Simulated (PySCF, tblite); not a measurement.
# C₂H₂: fragmentation of the cation

Wanted: fragmentation of the cation for C₂H₂ (`C#C`).

Programs: tblite 0.8.0 and PySCF 2.14.0, with routines of our own; each step states its level. All values are computed. Atoms count from 0.

### 1 The system as given

4 atoms, charge 0, multiplicity 1; geometry from: start built from the parent or by distance geometry.

### 2 Optimising the geometry with GFN2-xTB

What the job is given:

```
{"job": {"kind": "relax", "xc": "GFN2-xTB", "basis": "xTB"}, "charge": 0, "multiplicity": 1}
C     -0.537100     0.070500    -0.190800
C      0.550100    -0.069200     0.165700
H     -1.535700     0.213000    -0.536200
H      1.543200    -0.204800     0.515600
```

On the command line:

```
$ OMP_NUM_THREADS=1 python redox_run.py task.json out
```

This one command runs all jobs of the session in turn.

Output:

```text
step      E/eV     max force
  0    -141.57026    5.913
  1    -140.72728   13.541
  2    -141.67313    1.586
  3    -141.68235    0.489
  4    -141.68326    0.034
  5    -141.68329    0.030
  6    -141.68345    0.025
  7    -141.68347    0.020
  8    -141.68348    0.004
```

Relaxation path: (the energy doesn't fall at every step)

```csv
step,energy from step 0 (eV),largest force (eV/Å)
0,0.0000,5.9130
1,0.8430,13.5408
2,-0.1029,1.5861
3,-0.1121,0.4889
4,-0.1130,0.0338
5,-0.1130,0.0304
6,-0.1132,0.0250
7,-0.1132,0.0199
8,-0.1132,0.0036
```

Close pairs (by a distance rule), those that changed most:

```csv
bond,before (Å),after (Å),change (Å)
C0–C1,1.153,1.194,+0.041
C0–H2,1.066,1.050,-0.017
C1–H3,1.062,1.050,-0.012
```

The end geometry stands in the next job.

### 3 Infrared spectrum with GFN2-xTB

What the job is given:

```
{"job": {"kind": "ir", "xc": "GFN2-xTB", "basis": "xTB"}, "charge": 0, "multiplicity": 1}
C     -0.555408     0.078090    -0.202030
C      0.565619    -0.073193     0.179295
H     -1.541173     0.210863    -0.537211
H      1.551430    -0.206214     0.514238
```

Output:

```text
mode    cm-1     km/mol
  1     491.5      0.00
  2     491.7      0.00
  3     848.5     36.90
  4     848.6     36.90
  5    2156.6      0.00
  6    3353.1      1.00
  7    3429.3      0.00
ZPE 69.499  H(298)-E 79.730  G(298)-E 19.506 kJ/mol  S 201.99 J/(mol K)
```

Which atoms move in the most intense modes:

```csv
cm⁻¹,km/mol,atoms
848,36.9,"H2 46 %, H3 46 %"
849,36.9,"H2 46 %, H3 46 %"
3353,1.0,"H2 46 %, H3 46 %"
```

### 4 Geometry optimisation at PBE0-D3(BJ)/def2-SVP

What the job is given:

```
{"job": {"xc": "PBE0", "basis": "def2-SVP", "d3": "d3bj", "grid": 1, "kind": "geom"}, "charge": 0, "multiplicity": 1}
C     -0.555408     0.078090    -0.202030
C      0.565619    -0.073193     0.179295
H     -1.541173     0.210863    -0.537211
H      1.551430    -0.206214     0.514238
```

Output:

```text
step   0  E = -77.16815455  max force = 0.019803
step   1  E = -77.16957336  max force = 0.004055
step   2  E = -77.16958371  max force = 0.000070
optimisation converged
```

It took 0.83 s on 1 thread of Arm Neoverse V2, shared host.

Along the way:

```csv
step,energy from step 0 (eV),largest force component (eV/Å)
0,0.0000,1.0183
1,-0.0386,0.2085
2,-0.0389,0.0036
```

Close pairs (by a distance rule), those that changed most:

```csv
bond,before (Å),after (Å),change (Å)
C1–H3,1.050,1.075,+0.025
C0–H2,1.050,1.075,+0.025
C0–C1,1.194,1.209,+0.015
```

The next job starts from the end point, and lists it.

```csv
at the end point,value
point group (found at 0.08 Å tolerance),Dinfh
"rotational constants (GHz, main isotopes)","34.976, 34.976"
dipole moment (D),0.00
```

### 5 Harmonic vibrations (C₂H₂): PBE0-D3(BJ)/def2-SVP

What the job is given:

```
{"job": {"xc": "PBE0", "basis": "def2-SVP", "d3": "d3bj", "grid": 2, "kind": "hessian"}, "charge": 0, "multiplicity": 1}
C     -0.562486     0.078386    -0.204388
C      0.572731    -0.073593     0.181555
H     -1.572156     0.214002    -0.547709
H      1.582407    -0.209248     0.524839
```

Output:

```text
coarse grid: 3416 points
cycle   1  E = -77.1362575187  dE =  8.294e-02  |g| = 2.698e-01  |ddm| = 2.132e+00
cycle   2  E = -77.1437305256  dE = -7.473e-03  |g| = 2.087e-01  |ddm| = 5.711e-01
cycle   3  E = -77.1559849797  dE = -1.225e-02  |g| = 1.000e-02  |ddm| = 2.031e-01
cycle   4  E = -77.1560166261  dE = -3.165e-05  |g| = 1.308e-03  |ddm| = 1.380e-02
cycle   5  E = -77.1560171071  dE = -4.811e-07  |g| = 4.123e-05  |ddm| = 2.057e-03
final grid: 33160 points
cycle   6  E = -77.1695923641  dE = -8.019e-06  |g| = 2.640e-03  |ddm| = 1.032e-02
cycle   7  E = -77.1695931313  dE = -7.672e-07  |g| = 2.185e-03  |ddm| = 4.885e-03
cycle   8  E = -77.1695945396  dE = -1.408e-06  |g| = 5.222e-05  |ddm| = 2.120e-03
cycle   9  E = -77.1695945400  dE = -3.848e-10  |g| = 2.635e-05  |ddm| = 6.932e-05
cycle  10  E = -77.1695945400  dE = -5.592e-11  |g| = 2.184e-05  |ddm| = 3.413e-05
cycle  11  E = -77.1695945401  dE = -1.251e-10  |g| = 2.074e-07  |ddm| = 1.575e-05
cycle  12  E = -77.1695945401  dE = -7.105e-14  |g| = 1.442e-08  |ddm| = 4.133e-07
converged SCF energy = -77.1695945401

mode    cm-1
  1     694.0
  2     694.0
  3     780.4
  4     780.5
  5    2084.6
  6    3432.0
  7    3534.7
ZPE 71.778  H(298)-E 81.502  G(298)-E 21.987 kJ/mol  S 199.62 J/(mol K)
```

Wall time 3.3 s (1 thread of Arm Neoverse V2, shared host).

Zero-point energy 71.78 kJ/mol (xTB gave 69.50).

### 6 Relaxing the molecule with GFN2-xTB

This step treats C₂H₂+ (doublet), labelled `[CH]=[CH+]` (the label fixes atoms and charge, not where charge and spin sit).

What the job is given:

```
{"job": {"kind": "relax", "xc": "GFN2-xTB", "basis": "xTB"}, "charge": 1, "multiplicity": 2}
C     -0.546200     0.072300    -0.209700
C      0.562000    -0.064900     0.158500
H     -1.554700     0.206400    -0.544500
H      1.579900    -0.194600     0.504200
```

Output:

```text
step      E/eV     max force
  0    -124.66218    5.899
  1    -124.28856    9.761
  2    -124.86320    0.720
  3    -124.86967    0.231
  4    -124.87160    0.105
  5    -124.87186    0.015
  6    -124.87187    0.009
  7    -124.84892    0.818
  8    -124.86520    0.901
  9    -124.88337    0.156
 10    -124.88415    0.028
 11    -124.88418    0.022
 12    -124.88426    0.031
 13    -124.88440    0.053
 14    -124.88458    0.059
 15    -124.88470    0.036
 16    -124.88475    0.012
 17    -124.88476    0.011
 18    -124.88476    0.010
 19    -124.88477    0.008
```

The steps of the relaxation: (the energy doesn't fall at every step)

```csv
step,energy from step 0 (eV),largest force (eV/Å)
0,0.0000,5.8989
1,0.3736,9.7610
2,-0.2010,0.7197
3,-0.2075,0.2309
4,-0.2094,0.1054
5,-0.2097,0.0145
6,-0.2097,0.0094
7,-0.1867,0.8177
8,-0.2030,0.9015
9,-0.2212,0.1556
10,-0.2220,0.0276
11,-0.2220,0.0224
12,-0.2221,0.0315
13,-0.2222,0.0530
14,-0.2224,0.0587
15,-0.2225,0.0360
16,-0.2226,0.0121
17,-0.2226,0.0110
18,-0.2226,0.0101
19,-0.2226,0.0078
```

Close pairs (by a distance rule), those that changed most:

```csv
bond,before (Å),after (Å),change (Å)
C0–C1,1.176,1.224,+0.048
C0–H2,1.071,1.088,+0.017
C1–H3,1.083,1.088,+0.005
```

The next job starts from the end point, and lists it.

### 7 Harmonic vibrations with GFN2-xTB

What the job is given:

```
{"job": {"kind": "ir", "xc": "GFN2-xTB", "basis": "xTB"}, "charge": 1, "multiplicity": 2}
C     -0.574147     0.064325    -0.195540
C      0.577979    -0.083089     0.189855
H     -1.470681     0.321248    -0.756020
H      1.661357    -0.077718     0.290971
```

Output:

```text
mode    cm-1     km/mol
  1     495.0     98.64
  2     581.7      0.00
  3     603.8      0.00
  4    1855.5     11.18
  5    2894.2    994.69
  6    2947.5     11.25
ZPE 56.092  H(298)-E 67.470  G(298)-E 0.446 kJ/mol  S 224.80 J/(mol K)
```

The strongest bands and the atoms that carry them (share of the mass-weighted mode):

```csv
cm⁻¹,km/mol,atoms
495,98.6,"H2 46 %, H3 46 %"
1856,11.2,"C1 43 %, C0 43 %"
2894,994.7,"H3 46 %, H2 46 %"
2948,11.2,"H2 43 %, H3 43 %"
```

### 8 Relaxing the molecule at PBE0-D3(BJ)/def2-SVP

This step treats C2H2+ (doublet), labelled `[CH]=[CH+]` (the label fixes atoms and charge, not where charge and spin sit).

What the job is given:

```
{"job": {"xc": "PBE0", "basis": "def2-SVP", "d3": "d3bj", "grid": 1, "kind": "geom"}, "charge": 1, "multiplicity": 2}
C     -0.574147     0.064325    -0.195540
C      0.577979    -0.083089     0.189855
H     -1.470681     0.321248    -0.756020
H      1.661357    -0.077718     0.290971
```

Output:

```text
step   0  E = -76.75221342  max force = 0.053536
step   1  E = -76.75340755  max force = 0.065138
step   2  E = -76.75663667  max force = 0.023456
step   3  E = -76.75816463  max force = 0.003633
step   4  E = -76.75904160  max force = 0.001177
step   5  E = -76.75820959  max force = 0.003302
step   6  E = -76.75874707  max force = 0.002174
step   7  E = -76.75910687  max force = 0.000507
step   8  E = -76.75911928  max force = 0.000071
optimisation converged
```

Run time: 3.1 s. Hardware: 1 thread of Arm Neoverse V2, shared host.

The steps of the relaxation: (the energy doesn't fall at every step)

```csv
step,energy from step 0 (eV),largest force component (eV/Å)
0,0.0000,2.7529
1,-0.0325,3.3495
2,-0.1204,1.2062
3,-0.1619,0.1868
4,-0.1858,0.0605
5,-0.1632,0.1698
6,-0.1778,0.1118
7,-0.1876,0.0261
8,-0.1879,0.0037
```

Close pairs (by a distance rule), those that changed most:

```csv
bond,before (Å),after (Å),change (Å)
C0–C1,1.224,1.254,+0.031
C1–H3,1.088,1.093,+0.005
C0–H2,1.088,1.093,+0.005
```

The final coordinates are the input of the step that follows.

```csv
at the end point,value
point group (found at 0.08 Å tolerance),Dinfh
"rotational constants (GHz, main isotopes)","32.804, 32.804"
⟨S²⟩,0.752
```

### 9 Harmonic vibrations (C₂H₂+ (doublet), [CH]=[CH+]): PBE0-D3(BJ)/def2-SVP

What the job is given:

```
{"job": {"xc": "PBE0", "basis": "def2-SVP", "d3": "d3bj", "grid": 2, "kind": "hessian"}, "charge": 1, "multiplicity": 2}
C     -0.544448     0.132752    -0.319225
C      0.636076    -0.013862     0.078627
H     -1.573503     0.260550    -0.665263
H      1.664533    -0.142269     0.426337
```

Output:

```text
coarse grid: 3416 points
cycle   1  E = -76.7278994527  dE =  4.121e-01  |g| = 1.533e-01  |ddm| = 1.452e+00
cycle   2  E = -76.7421978785  dE = -1.430e-02  |g| = 7.663e-02  |ddm| = 2.946e-01
cycle   3  E = -76.7458115153  dE = -3.614e-03  |g| = 1.100e-02  |ddm| = 1.013e-01
cycle   4  E = -76.7458864694  dE = -7.495e-05  |g| = 1.834e-03  |ddm| = 1.242e-02
cycle   5  E = -76.7458895615  dE = -3.092e-06  |g| = 4.579e-04  |ddm| = 3.273e-03
final grid: 33160 points
cycle   6  E = -76.7591266882  dE = -7.017e-06  |g| = 1.201e-03  |ddm| = 6.073e-03
cycle   7  E = -76.7591272771  dE = -5.889e-07  |g| = 7.723e-04  |ddm| = 2.231e-03
cycle   8  E = -76.7591276310  dE = -3.539e-07  |g| = 1.447e-04  |ddm| = 8.418e-04
cycle   9  E = -76.7591276383  dE = -7.323e-09  |g| = 9.346e-05  |ddm| = 1.797e-04
cycle  10  E = -76.7591276434  dE = -5.129e-09  |g| = 1.063e-05  |ddm| = 8.131e-05
cycle  11  E = -76.7591276435  dE = -1.402e-10  |g| = 1.349e-06  |ddm| = 2.248e-05
cycle  12  E = -76.7591276435  dE = -2.501e-12  |g| = 8.272e-08  |ddm| = 3.573e-06
converged SCF energy = -76.7591276435

mode    cm-1
  1     669.8
  2     711.9
  3     756.9
  4     796.5
  5    1911.5
  6    3269.5
  7    3373.9
ZPE 68.726  H(298)-E 78.466  G(298)-E 15.332 kJ/mol  S 211.75 J/(mol K)
```

It took 6.2 s on 1 thread of Arm Neoverse V2, shared host; peak memory 0.52 GiB.

Zero-point energy 68.73 kJ/mol (xTB gave 56.09).

### 10 Single point (C₂H₂): wB97X-D3(BJ)/def2-TZVP

Geometry: PBE0-D3(BJ)/def2-SVP.

What the job is given:

```
{"job": {"kind": "sp", "xc": "wB97X", "basis": "def2-TZVP", "d3": "d3bj", "grid": 2}, "charge": 0, "multiplicity": 1}
C     -0.562486     0.078386    -0.204388
C      0.572731    -0.073593     0.181555
H     -1.572156     0.214002    -0.547709
H      1.582407    -0.209248     0.524839
```

Output:

```text
coarse grid: 3416 points
cycle   1  E = -77.3825769307  dE =  8.347e-02  |g| = 2.287e-01  |ddm| = 1.614e+00
cycle   2  E = -77.3945971638  dE = -1.202e-02  |g| = 1.015e-01  |ddm| = 2.323e-01
cycle   3  E = -77.3970273102  dE = -2.430e-03  |g| = 1.630e-02  |ddm| = 9.821e-02
cycle   4  E = -77.3971115100  dE = -8.420e-05  |g| = 2.288e-03  |ddm| = 4.685e-02
cycle   5  E = -77.3971138100  dE = -2.300e-06  |g| = 2.389e-04  |ddm| = 1.063e-02
final grid: 33160 points
cycle   6  E = -77.3919117776  dE = -1.182e-05  |g| = 1.015e-03  |ddm| = 2.904e-02
cycle   7  E = -77.3919119835  dE = -2.058e-07  |g| = 3.538e-04  |ddm| = 1.705e-03
cycle   8  E = -77.3919120095  dE = -2.603e-08  |g| = 1.006e-04  |ddm| = 4.750e-04
cycle   9  E = -77.3919120125  dE = -2.961e-09  |g| = 1.013e-05  |ddm| = 1.511e-04
converged SCF energy = -77.3919120125
```

Run time: 0.49 s. Hardware: 1 thread of Arm Neoverse V2, shared host.

### 11 Single point (C₂H₂+ (doublet)): wB97X-D3(BJ)/def2-TZVP

Geometry: PBE0-D3(BJ)/def2-SVP, that of another charge or spin state.

What the job is given:

```
{"job": {"kind": "sp", "xc": "wB97X", "basis": "def2-TZVP", "d3": "d3bj", "grid": 2}, "charge": 1, "multiplicity": 2}
C     -0.562486     0.078386    -0.204388
C      0.572731    -0.073593     0.181555
H     -1.572156     0.214002    -0.547709
H      1.582407    -0.209248     0.524839
```

Output:

```text
final grid: 33160 points
cycle   1  E = -76.9694952577  dE = -4.327e-02  |g| = 1.247e-01  |ddm| = 2.510e-01
cycle   2  E = -76.9751877751  dE = -5.693e-03  |g| = 4.672e-02  |ddm| = 1.337e-01
cycle   3  E = -76.9761802099  dE = -9.924e-04  |g| = 2.596e-03  |ddm| = 3.312e-02
cycle   4  E = -76.9761870299  dE = -6.820e-06  |g| = 5.101e-04  |ddm| = 8.264e-03
cycle   5  E = -76.9761874082  dE = -3.782e-07  |g| = 1.317e-04  |ddm| = 1.281e-03
cycle   6  E = -76.9761874330  dE = -2.482e-08  |g| = 1.994e-05  |ddm| = 3.396e-04
cycle   7  E = -76.9761874335  dE = -5.357e-10  |g| = 3.124e-06  |ddm| = 7.435e-05
converged SCF energy = -76.9761874335
```

It took 0.88 s on 1 thread of Arm Neoverse V2, shared host.

### 12 Single point (C2H2): wB97X-D3(BJ)/def2-TZVP

Geometry: PBE0-D3(BJ)/def2-SVP, that of another charge or spin state.

What the job is given:

```
{"job": {"kind": "sp", "xc": "wB97X", "basis": "def2-TZVP", "d3": "d3bj", "grid": 2}, "charge": 0, "multiplicity": 1}
C     -0.544448     0.132752    -0.319225
C      0.636076    -0.013862     0.078627
H     -1.573503     0.260550    -0.665263
H      1.664533    -0.142269     0.426337
```

Output:

```text
coarse grid: 3416 points
cycle   1  E = -77.3780674849  dE = -1.015e-02  |g| = 2.021e-01  |ddm| = 1.551e+00
cycle   2  E = -77.3888508157  dE = -1.078e-02  |g| = 8.067e-02  |ddm| = 1.792e-01
cycle   3  E = -77.3904338504  dE = -1.583e-03  |g| = 1.709e-02  |ddm| = 8.832e-02
cycle   4  E = -77.3905251171  dE = -9.127e-05  |g| = 2.464e-03  |ddm| = 4.144e-02
cycle   5  E = -77.3905276832  dE = -2.566e-06  |g| = 2.323e-04  |ddm| = 9.572e-03
final grid: 33160 points
cycle   6  E = -77.3851074672  dE = -9.912e-06  |g| = 1.017e-03  |ddm| = 1.345e-02
cycle   7  E = -77.3851076745  dE = -2.073e-07  |g| = 4.179e-04  |ddm| = 2.268e-03
cycle   8  E = -77.3851077129  dE = -3.838e-08  |g| = 8.778e-05  |ddm| = 5.081e-04
cycle   9  E = -77.3851077149  dE = -2.016e-09  |g| = 4.183e-05  |ddm| = 1.833e-04
converged SCF energy = -77.3851077149
```

Run time: 0.48 s. Hardware: 1 thread of Arm Neoverse V2, shared host.

### 13 Single point (C2H2+ (doublet), [CH]=[CH+]): wB97X-D3(BJ)/def2-TZVP

Geometry: PBE0-D3(BJ)/def2-SVP.

What the job is given:

```
{"job": {"kind": "sp", "xc": "wB97X", "basis": "def2-TZVP", "d3": "d3bj", "grid": 2}, "charge": 1, "multiplicity": 2}
C     -0.544448     0.132752    -0.319225
C      0.636076    -0.013862     0.078627
H     -1.573503     0.260550    -0.665263
H      1.664533    -0.142269     0.426337
```

Output:

```text
final grid: 33160 points
cycle   1  E = -76.9715279094  dE = -4.235e-02  |g| = 1.216e-01  |ddm| = 2.465e-01
cycle   2  E = -76.9770779580  dE = -5.550e-03  |g| = 4.525e-02  |ddm| = 1.335e-01
cycle   3  E = -76.9780345213  dE = -9.566e-04  |g| = 2.626e-03  |ddm| = 3.027e-02
cycle   4  E = -76.9780417633  dE = -7.242e-06  |g| = 5.428e-04  |ddm| = 7.331e-03
cycle   5  E = -76.9780422090  dE = -4.456e-07  |g| = 1.443e-04  |ddm| = 1.255e-03
cycle   6  E = -76.9780422366  dE = -2.760e-08  |g| = 6.237e-05  |ddm| = 3.368e-04
cycle   7  E = -76.9780422387  dE = -2.105e-09  |g| = 2.184e-05  |ddm| = 6.652e-05
converged SCF energy = -76.9780422387
```

Wall time 0.88 s (1 thread of Arm Neoverse V2, shared host).

### 14 Relaxing the molecule with GFN2-xTB

This step treats C2H+, `[C+]#C`.

What the job is given:

```
{"job": {"kind": "relax", "xc": "GFN2-xTB", "basis": "xTB"}, "charge": 1, "multiplicity": 1}
C     -0.546200     0.072300    -0.209700
C      0.562000    -0.064900     0.158500
H      1.599900    -0.216900     0.528000
```

Output:

```text
step      E/eV     max force
  0    -108.51684    0.377
  1    -108.51457    0.870
  2    -108.51742    0.038
  3    -108.51746    0.029
  4    -108.51751    0.024
  5    -108.51754    0.030
  6    -108.51762    0.037
  7    -108.51766    0.024
  8    -108.51768    0.005
```

Step by step: (the energy doesn't fall at every step)

```csv
step,energy from step 0 (eV),largest force (eV/Å)
0,0.0000,0.3774
1,0.0023,0.8704
2,-0.0006,0.0375
3,-0.0006,0.0289
4,-0.0007,0.0244
5,-0.0007,0.0301
6,-0.0008,0.0371
7,-0.0008,0.0237
8,-0.0008,0.0051
```

Distances of close pairs at the start and the end, largest changes first:

```csv
bond,before (Å),after (Å),change (Å)
C1–H2,1.112,1.117,+0.005
C0–C1,1.176,1.174,-0.002
```

The next job starts from the end point, and lists it.

### 15 Vibrational analysis with GFN2-xTB

What the job is given:

```
{"job": {"kind": "ir", "xc": "GFN2-xTB", "basis": "xTB"}, "charge": 1, "multiplicity": 1}
C     -0.544847     0.076109    -0.213432
C      0.556053    -0.072366     0.165159
H      1.604409    -0.213274     0.525173
```

Output:

```text
mode    cm-1     km/mol
  1     429.0     58.06
  2     429.2     58.05
  3    2219.8     32.42
  4    2704.0    971.19
ZPE 34.584  H(298)-E 44.743  G(298)-E -16.497 kJ/mol  S 205.40 J/(mol K)
```

Which atoms move in the most intense modes:

```csv
cm⁻¹,km/mol,atoms
429,58.1,"H2 72 %, C1 23 %"
429,58.0,"H2 72 %, C1 23 %"
2220,32.4,"C0 45 %, H2 29 %, C1 26 %"
2704,971.2,"H2 67 %, C1 26 %"
```

[end of part 1 of 4]
